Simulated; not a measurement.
A first try at an active-space calculation of FHMgS, SMILES [F][Mg][SH], using the program's Python interface.

`cas_fhmgs.py`
```python
# -*- coding: utf-8 -*-
import warnings

import dft as az


def main():
    warnings.simplefilter('ignore', az.DeckWarning)

    geometry_ang = [
        ('F', [-1.2518, 0.4135, 2.3627]),
        ('Mg', [-0.5666, 0.2423, 0.5439]),
        ('S', [0.32, -0.0183, -1.7115]),
        ('H', [1.5539, -0.6978, -1.2153]),
    ]
    molecule = az.Crystal.molecule()
    for symbol, xyz in geometry_ang:
        molecule = molecule.atom(symbol, xyz)

    setup = (
        molecule.calculation()
        .basis(gaussian='6-31G*')
        .occupations('fermi_dirac', width=0.1)
        .correlation(active_electrons=4, active_orbitals=5)
    )
    for method in ['sc_nevpt2']:
        data = (setup if method is None else setup.correlation(method)).run().report
        space = data['configurations']
        state = space['states'][0]
        print(method or 'casscf', f'total {data["free_energy_ev"] / 27.211386246:.6f} Ha, active-space state {state["energy"]["hartree"]:.6f} Ha, mean field {data["reference_energy_ev"] / 27.211386246:.6f} Ha')
        print('  determinants', state['n_determinants'], ' natural occupations', [round(n, 3) for n in space['natural_occupations']])
    print('effectively unpaired electrons, sum of min(n, 2 - n):', round(sum(min(n, 2 - n) for n in space['natural_occupations']), 3))


if __name__ == '__main__':
    main()
```

```console
$ python cas_fhmgs.py
Traceback (most recent call last):
  File "cas_fhmgs.py", line 36, in <module>
    main()
    ~~~~^^
  File "cas_fhmgs.py", line 27, in main
    data = (setup if method is None else setup.correlation(method)).run().report
           ~~~~~~~~~~~~~~~~~~~~~~~~~~~~~~~~~~~~~~~~~~~~~~~~~~~~~~~~~~~~^^
  ...
dft.RefusalError: invalid value for `basis.gaussian`: such a run doesn't read scf.occupations; remove what it names
```
(Library frames cut from the traceback.)

Find the fault and give the corrected script.

The fault: in this program a Gaussian-basis run takes no smearing. The change:

Script `cas_fhmgs.py`:
```python
# -*- coding: utf-8 -*-
import warnings

import dft as az


def main():
    warnings.simplefilter('ignore', az.DeckWarning)

    geometry_ang = [
        ('F', [-1.2518, 0.4135, 2.3627]),
        ('Mg', [-0.5666, 0.2423, 0.5439]),
        ('S', [0.32, -0.0183, -1.7115]),
        ('H', [1.5539, -0.6978, -1.2153]),
    ]
    molecule = az.Crystal.molecule()
    for symbol, xyz in geometry_ang:
        molecule = molecule.atom(symbol, xyz)

    setup = (
        molecule.calculation()
        .basis(gaussian='6-31G*')
        .correlation(active_electrons=4, active_orbitals=5)
    )
    for method in ['sc_nevpt2']:
        data = (setup if method is None else setup.correlation(method)).run().report
        space = data['configurations']
        state = space['states'][0]
        print(method or 'casscf', f'total {data["free_energy_ev"] / 27.211386246:.6f} Ha, active-space state {state["energy"]["hartree"]:.6f} Ha, mean field {data["reference_energy_ev"] / 27.211386246:.6f} Ha')
        print('  determinants', state['n_determinants'], ' natural occupations', [round(n, 3) for n in space['natural_occupations']])
    print('effectively unpaired electrons, sum of min(n, 2 - n):', round(sum(min(n, 2 - n) for n in space['natural_occupations']), 3))


if __name__ == '__main__':
    main()
```

The mended script runs so:

```console
$ python cas_fhmgs.py
RunWarning: the results are in doubt because another end's mean lies 0.407 eV lower, and its corrected mean 0.322 eV higher
sc_nevpt2 total -697.550920 Ha, active-space state -697.249381 Ha, mean field -697.209202 Ha
  determinants 100  natural occupations [1.982, 1.961, 0.039, 0.017, 0.001]
effectively unpaired electrons, sum of min(n, 2 - n): 0.114
```
(Warnings from the package without file and line.)

Total energies depend on the basis set; only differences at equal settings carry meaning. The geometry is a force-field or estimated start, not a minimum of this method, and the basis set is short of its limit. The active space starts as a window about the frontier orbitals and is then optimised, not chosen by chemistry. A lower CASSCF solution was found and passed over, so the printed active-space state isn't the lowest. The script silences the warnings on its input, which a real study should read. Hardware and time: 7.2 s on 1 thread of Arm Neoverse V1, on a shared host, peak memory 0.16 GiB.

(Lines on the test bed's own set-up are left out of the output.)
